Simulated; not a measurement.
Rock-salt YN: TA phonon frequency at L by level of theory

No measured frequency is given here.

```csv
level (code),value (cm⁻¹),cell (Å³/atom)
LDA,135,14.50
PBE,133,14.76
r²SCAN,137,14.67
PBE0,137,14.55
r²SCANh,138,14.62
Hartree–Fock,136,15.27
```

Values are at the level's own equilibrium cell; LDA at the measured cell. Cutoffs and k meshes differ between the levels. The program's density-functional and Hartree–Fock values are scalar-relativistic unless marked +SOC, with PAW data made under PBE.

The program is a first-principles code.
